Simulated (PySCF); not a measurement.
**Shifts of the heteroatoms**

Atom-mapped SMILES (the numbers label the heavy atoms): `[O:1]=[C:2]([F:3])[C:4](=[O:5])[F:6]`.

[PySCF 2.14.0 with density-fitted response routines: PBE0/pcSseg-2 with gauge-including orbitals; structure optimised with PBE0-D3(BJ)/def2-TZVP; no solvent model; one conformer; relativity neglected; averaged over atoms made equivalent by symmetry, fast rotation or ring inversion]

Task: Where does ¹⁹F resonate?

Result: 
| atoms | environment | σ (ppm) | δ (ppm) |
| --- | --- | --- | --- |
| F3/F6 | fluorine bonded to C | 146.4 | 19.3 |

Shieldings were converted by a linear fit to measured shifts: ¹⁹F (scatter 3.6 ppm rms, 5.4 ppm with the 11 outliers that the fit left out vs CFCl3, solution or neat liquid, with a term for F on sp3 carbon). A few per cent of atoms miss by over 2 rms, more outside the fitted compound classes.

On a 600 MHz spectrometer ¹⁹F resonates near 564.6 MHz, so 1 ppm is 564.6 Hz.

Task: Predict the ¹⁷O NMR data.

Result: 
```json
{"atoms": "O1/O5", "environment": "carbonyl oxygen", "σ (ppm)": "-135.4", "δ (ppm)": "391.2"}
```

Shieldings were converted by a linear fit to measured shifts: ¹⁷O: δ = 266.84 − 0.919σ (rms 11.0 ppm, 97 shifts, 12.4 ppm with the 2 outliers that the fit left out vs liquid water, solution or neat liquid). Occasional misses reach two or three times the rms, and more in compound classes unlike the fitted ones.

On a 500 MHz spectrometer ¹⁷O resonates near 67.8 MHz, so 1 ppm is 67.8 Hz.

The PBE0/pcSseg-2 NMR shielding run behind this (6 atoms in its input) took 12 s (wall time) on one thread of Arm Neoverse V2, with a peak memory of 0.88 GiB. The host was shared with other jobs.
